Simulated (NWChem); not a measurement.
# acetone (C₃H₆O); SMILES CC(C)=O

Program: NWChem. Medium grid unless said otherwise, to which SCAN and Minnesota functionals are sensitive. All runs use the structure optimised with PBE0/def2-SVP. Computed dipoles belong to the equilibrium geometry; the measured one is vibrationally averaged.

Measured dipole moment: 2.88 D (NIST CCCBDB, as tabulated in the package chemicals).

```
level                                 dipole moment (D)  computed − measured  relative time (rough)
------------------------------------  -----------------  -------------------  ---------------------
PBE/def2-SVP                                       2.66                -0.22                      1
B3LYP/def2-SVP                                     2.79                -0.09                      2
LDA (Slater exchange, VWN5)/def2-SVP               2.76                -0.12                      1
BLYP/def2-SVP                                      2.62                -0.26                      1
CAM-B3LYP/def2-SVP                                 2.85                -0.03                      5
r2SCAN/def2-SVP                                    2.85                -0.03                      1
```
